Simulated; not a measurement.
Two structures of C2H2ClF3, singlet, reached by relaxing down either side of one saddle point (PBE0-D4/def2-TZVP). Energies are electronic, without zero-point energy. Computed with an electronic-structure code (basis: def2-TZVPP and def2-QZVPP); correlated methods freeze the cores. Extrapolation: Hartree–Fock as exp(−7.88 √X), correlation as X^−2.97. First:

F1  (-0.776, -1.422, -0.676)
C2  (0.068, -0.366, -0.647)
H3  (1.090, -0.709, -0.818)
Cl4  (-0.355, 0.774, -1.921)
C5  (-0.054, 0.310, 0.712)
F6  (0.259, -0.595, 1.663)
F7  (0.832, 1.320, 0.791)
H8  (-1.064, 0.689, 0.895)
(Å)

Second:

F1  (-2.215, -1.082, 0.089)
C2  (0.638, -0.037, -0.576)
H3  (0.948, -1.062, -0.720)
Cl4  (0.317, 0.899, -1.967)
C5  (0.591, 0.473, 0.648)
F6  (0.863, -0.221, 1.720)
F7  (0.274, 1.700, 0.942)
H8  (-1.416, -0.670, -0.138)
(Å)

Question: Which bonds change from the first to the second?

Answer: C₂H₂ClF₃ (FC(F)C(F)Cl) → C₂HClF₂ (FC(F)=CCl) + HF; bonds formed: F1–H8; bonds broken: F1–C2, C5–H8.

Question: Give the saddle point's structure and its height above each. (To be estimated.)

Answer: The calculation gives: 81.95 kcal/mol above the first and 63.70 kcal/mol above the second (CCSD(T) at an estimated basis limit (MP2 extrapolated from triple and quadruple zeta, plus CCSD(T) − MP2 in triple zeta)).
```
atom    x (Å)    y (Å)    z (Å)
  F1  -1.4839  -0.9352  -0.4250
  C2   0.3443  -0.1933  -0.6025
  H3   0.7015  -1.2058  -0.7310
 Cl4   0.2400   0.7634  -1.9641
  C5   0.1665   0.3507   0.7021
  F6   0.8575  -0.2423   1.6869
  F7   0.1984   1.6760   0.8454
  H8  -1.0246  -0.2137   0.4883
```

The T1 diagnostic stays at or below 0.021.

For scale, one of the runs: CCSD(T)/def2-TZVPP, 225 basis functions (an equivalent command: `dft run in.yaml --threads 4`). Hardware: 4 CPU threads, shared host. Wall time 2.8 min; peak host memory 4.1 GiB.
